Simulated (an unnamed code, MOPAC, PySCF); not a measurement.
Noncovalent pair: CH4 (SMILES C) (first 5 atoms) with C2H6 (SMILES CC); geometry from B3LYP-D3(BJ)/def2-TZVP, rigid monomers moved along the line of their centres of mass till C1···H9 is 2.77 Å.
(charge 0, multiplicity 1):
```xyz
13

C     -0.02753     0.02288     0.12921
H     -0.98491    -0.49550     0.09257
H      0.26732     0.31150    -0.87885
H     -0.11932     0.91198     0.75091
H      0.72671    -0.63828     0.55383
C     -0.39969    -0.65254     3.62680
C      0.42691     0.62982     3.60072
H      0.19722    -1.50240     3.96439
H     -0.78677    -0.89426     2.63544
H     -1.25322    -0.56074     4.30169
H      0.81281     0.87407     4.59255
H     -0.16936     1.47926     3.26100
H      1.28119     0.53788     2.92733
```

Interaction energies are E(AB) − E(A) − E(B) at the monomers' geometry in the complex; basis-set methods are counterpoise corrected.

Rows in 6-31G* carry no dispersion term and start afresh at each structure (6-31G* with six Cartesian d functions). The state that AM1, PM7 reach isn't checked; PM7 holds dispersion and hydrogen-bond terms.

The values were computed with the unnamed code; MOPAC for AM1, PM7 (differences of heats of formation); PySCF for 6-31G* rows. Values without a source in brackets are computed.

Problem. One of these levels gives -0.14 kcal/mol for the interaction energy. Name it.
A) PM7
B) HF/6-31G*
C) AM1
D) PBE0/def2-TZVPPD

Solution. C, AM1. The others give -0.63 (PM7), 1.67 (HF/6-31G*), 0.50 (PBE0/def2-TZVPPD)
